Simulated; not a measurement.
# C2H6S (built from SMILES CCS): a barrier at many levels of theory

How high is the barrier of this step (S1–H8 formed, S1–C2 broken, C5–H8 broken), and how far do cheaper methods land from CCSD(T)?

Method: single points in def2-TZVPP on PBE0-D4/def2-TZVP structures; program: unnamed code, Gaussian basis.

Levels: SPW92, PBE-D4, BLYP-D4, r2SCAN-D4, B97M-V, PBE0-D4, B3LYP-D4, r2SCAN0-D4, BHLYP-D4, CAM-B3LYP-D4, wB97X-V, wB97M-V, B2PLYP, PBE-QIDH, RPA on PBE, Hartree-Fock, MP2, CCSD, CCSD(T). The reference is CCSD(T) at the basis limit, from triple and quadruple zeta. Zero-point energies come from PBE0-D4 vibrations.

Correlated methods freeze the cores. B3LYP uses VWN-RPA correlation. B2PLYP carries no dispersion term here.

43 further runs of the same task are left out: 1 that didn't finish, 42 set aside as unsound or not needed.

**1. Start, saddle and end, as given**

Charge 0, multiplicity 1. The folders r, ts and p hold the start, the saddle and the end; their coordinates stand in the first inputs.

| pair | r (Å) | ts (Å) | p (Å) |
| --- | --- | --- | --- |
| S1–H8 | 2.913 | 1.709 | 1.345 |
| S1–C2 | 1.817 | 2.566 | 4.006 |
| C5–H8 | 1.092 | 1.298 | 2.687 |

**2. SPW92/def2-TZVPP**

File r/in.yaml:

```yaml
crystal:
  periodic: [false, false, false]
  atoms:
    - {symbol: S, position_ang: [-1.699670, -0.309723, -0.517835]}
    - {symbol: C, position_ang: [0.046446, -0.496471, -0.051602]}
    - {symbol: H, position_ang: [0.593073, -0.943249, -0.883658]}
    - {symbol: H, position_ang: [0.117562, -1.163660, 0.808938]}
    - {symbol: C, position_ang: [0.611999, 0.868641, 0.285089]}
    - {symbol: H, position_ang: [1.663013, 0.782298, 0.569582]}
    - {symbol: H, position_ang: [0.071556, 1.324316, 1.117750]}
    - {symbol: H, position_ang: [0.546609, 1.543999, -0.570869]}
    - {symbol: H, position_ang: [-1.950586, -1.606151, -0.757495]}
basis:
  gaussian: {orbitals: def2-TZVPP}
hamiltonian: {xc: lda}
```

File ts/in.yaml:

```yaml
crystal:
  periodic: [false, false, false]
  atoms:
    - {symbol: S, position_ang: [-1.473705, -0.406394, -0.891980]}
    - {symbol: C, position_ang: [0.665157, -0.640907, 0.505501]}
    - {symbol: H, position_ang: [1.183960, -1.296080, -0.182115]}
    - {symbol: H, position_ang: [0.196244, -1.105398, 1.363201]}
    - {symbol: C, position_ang: [0.662843, 0.740614, 0.333280]}
    - {symbol: H, position_ang: [1.393799, 1.164322, -0.350891]}
    - {symbol: H, position_ang: [0.406503, 1.355559, 1.192436]}
    - {symbol: H, position_ang: [-0.421625, 0.835983, -0.373468]}
    - {symbol: H, position_ang: [-2.613175, -0.647698, -1.596064]}
basis:
  gaussian: {orbitals: def2-TZVPP}
hamiltonian: {xc: lda}
```

File p/in.yaml:

```yaml
crystal:
  periodic: [false, false, false]
  atoms:
    - {symbol: S, position_ang: [-2.589658, -0.233236, -0.983249]}
    - {symbol: C, position_ang: [1.063595, -0.563234, 0.627292]}
    - {symbol: H, position_ang: [1.525577, -1.116968, -0.183029]}
    - {symbol: H, position_ang: [0.697621, -1.144589, 1.466783]}
    - {symbol: C, position_ang: [0.954451, 0.756245, 0.594467]}
    - {symbol: H, position_ang: [1.322461, 1.337637, -0.244113]}
    - {symbol: H, position_ang: [0.494564, 1.310356, 1.405722]}
    - {symbol: H, position_ang: [-1.360353, -0.122062, -0.448821]}
    - {symbol: H, position_ang: [-2.108257, -0.224148, -2.235153]}
basis:
  gaussian: {orbitals: def2-TZVPP}
hamiltonian: {xc: lda}
```

The same command starts each run, in its folder.

Launch:

```
dft run in.yaml --threads 2 --pin off --events-out ev --progress --plain --max-ram 4352MiB
```

After this run come: PBE-D4/def2-TZVPP; BLYP-D4/def2-TZVPP; r2SCAN-D4/def2-TZVPP; B97M-V/def2-TZVPP; PBE0-D4/def2-TZVPP; B3LYP-D4/def2-TZVPP; r2SCAN0-D4/def2-TZVPP; BHLYP-D4/def2-TZVPP; CAM-B3LYP-D4/def2-TZVPP; wB97X-V/def2-TZVPP; wB97M-V/def2-TZVPP; B2PLYP/def2-TZVPP; PBE-QIDH/def2-TZVPP; RPA on PBE/def2-TZVPP; CCSD(T)/def2-TZVPP; MP2/def2-QZVPP; Vibrations of the start structure; Vibrations of the end structure.

**Question.** What will these runs give? Wanted: barrier, CCSD(T)/CBS; reverse barrier, CCSD(T)/CBS; step energy, CCSD(T)/CBS; barrier with zero-point energy; step energy with zero-point energy; imaginary mode at the saddle; largest T1 diagnostic.

As calculated:

| quantity | value |
| --- | --- |
| barrier, CCSD(T)/CBS | 3.073 eV |
| reverse barrier, CCSD(T)/CBS | 2.153 eV |
| step energy, CCSD(T)/CBS | +0.920 eV |
| barrier with zero-point energy | 2.856 eV |
| step energy with zero-point energy | +0.720 eV |
| imaginary mode at the saddle | 1117i cm⁻¹ |
| largest T1 diagnostic | 0.026 |

In words: The functionals run from PBE0-D4, off by -0.015 eV, to BLYP-D4, off by -0.499 eV, against CCSD(T)/CBS. By rung, the mean size of the error is: LDA 0.409, GGA 0.449, meta-GGA 0.164, hybrid 0.129, range-separated hybrid 0.179, double hybrid 0.142 eV. PBE-D4 gives a barrier 0.398 eV too low, outside chemical accuracy (1 kcal/mol, 0.043 eV). Every functional without exact exchange puts the barrier too low, the usual mark of self-interaction error, which favours the spread-out density of a saddle. The barrier rises with the share of exact exchange, from BLYP-D4 through B3LYP-D4 to BHLYP-D4 (-0.499, -0.176, +0.245 eV). Hartree-Fock, with no correlation, is off by +0.729 eV. Zero-point motion lowers the barrier by 0.218 eV. The T1 diagnostic is large here, over the usual mark for main-group molecules (transition-metal compounds often pass it harmlessly), so CCSD(T) itself may be off. The restricted Hartree–Fock reference is unstable towards an unrestricted one at one or more of these structures.

Cost: 98 of the runs behind this (inputs of 3 to 9 atoms) took 0.2 to 91 s of wall time each (median 1.9 s), on 2 threads (processor not recorded). Among them: BLYP-D4/def2-TZVPP (5 runs, 3 to 9 atoms), 0.25 to 1.3 s each; BHLYP-D4/def2-TZVPP (5 runs, 3 to 9 atoms), 0.25 to 2.1 s each; CAM-B3LYP-D4/def2-TZVPP (5 runs, 3 to 9 atoms), 0.3 to 7.5 s each; B97M-V/def2-TZVPP (5 runs, 3 to 9 atoms), 0.8 to 5 s each; MP2/def2-QZVPP (4 runs, 6 to 9 atoms), 3.1 to 15 s each; PBE0-D4/def2-TZVP (2 runs, 9 atoms), 23 to 91 s each. The times give a sense of scale, and aren't a controlled comparison. The program was a development build.
